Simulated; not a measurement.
Scan of [Cl···H···NH], triplet

Starting geometry:

```yaml
atoms:
  - { symbol: Cl, position_ang: [-1.8735, 0.2511, 0.0000] }
  - { symbol: H, position_ang: [-0.5947, 0.2511, 0.0000] }
  - { symbol: N, position_ang: [1.0995, 0.2511, 0.0000] }
  - { symbol: H, position_ang: [1.3686, -0.7532, 0.0000] }
```

From there H2 is moved from one fragment to the other while all else, the fragments' distance too, stays fixed; atoms are numbered as listed. Energies are in kJ/mol, counted from the starting geometry at the same level.

Basis cc-pVDZ. Correlated methods freeze the noble-gas cores. R marks a restricted (for open shells ROHF) determinant, U an unrestricted one. Active spaces: valence = (14e, 10o) chosen from the atoms' valence shells.

Coupled cluster chose its determinant by trial CCSD, here up to 0.04 eV above the lowest Hartree–Fock solution of its kind. Runs in a small pair space aren't shown, since their orbitals change along the scan.

Full CI isn't at hand for all of this; UCCSDT(Q) serves as the reference, and is uncertain by about the last step of the cluster series. The frozen core follows each run's orbitals, which can shift R against U totals by a few meV.

```
distance Cl1-H2 (Å)  UCCSDT(Q)  error UHF  error UCCSD  error UCCSDT  error RCCSDT(Q)  error MRCISD (valence space)  error MRCISD+Q (valence space)
              1.189       19.4       -6.1         -0.9          -0.1              0.0                          -0.5                            -0.3
              1.279        0.0        0.0          0.0           0.0              0.0                           0.0                             0.0
              1.372        6.4        7.2          1.2           0.1              0.0                           0.5                             0.3
              1.466       25.7       15.7          2.9           0.2              0.0                           1.1                             0.6
              1.559       46.2       25.6          5.0           0.4              0.0                           1.8                             0.8
              1.653       59.1       36.7          6.7           0.6              0.0                           2.6                             0.9
              1.746       59.2       42.1          6.3           0.5             -0.1                           3.0                             0.9
              1.840       49.9       32.9          3.9           0.3              0.0                           2.8                             1.3
              1.933       45.4       17.9          1.3           0.1              0.0                           1.8                             1.0
```

Errors are those of relative energies. In total energy the starting point itself misses UCCSDT(Q) by: UHF 777.8, UCCSD 14.5, UCCSDT 1.1, RCCSDT(Q) 0.1, MRCISD (valence space) 53.2, MRCISD+Q (valence space) 2.4 kJ/mol.

Spread of the error over the points with a reference, to 1.933 Å (largest less smallest): RCCSDT(Q) 0.1, UCCSDT 0.6, MRCISD+Q (valence space) 1.6, MRCISD (valence space) 3.5, UCCSD 7.6, UHF 48.2 kJ/mol.

Cost: 180 timed runs behind this (inputs of 4 atoms) needed 0.27 to 57 s of wall time each (median 2.7 s), on one thread of Arm Neoverse V2. For example: CCSD(T)/cc-pVDZ (18 runs), 1 to 14 s each; CCSDT(Q)/cc-pVDZ (18 runs), 27 to 57 s each. Launch command: `dft run in.yaml --threads 1 --pin off --events-out ev --progress --plain --max-ram 2393MiB`. This isn't a like-for-like benchmark. The hosts were shared, so the times are rough. The program was a development build.
